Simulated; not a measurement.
Results of PBE-D3(BJ) (PAW) for Al2CdS4 (I-4, No. 82).

Numerical settings: plane-wave cutoff 520 eV, scalar-relativistic PAW data made under PBE.

Computed at the level's own relaxed cell.

Give the computed equilibrium volume per atom, lattice constant a and lattice parameter c.


equilibrium volume per atom: 22.04 Å³/atom
lattice constant a: 5.524 Å
lattice parameter c: 10.110 Å

Note: the bulk modulus comes from volumes at which shape and atoms were relaxed.

Static lattice: no zero-point or thermal effects.

The program is a first-principles code.
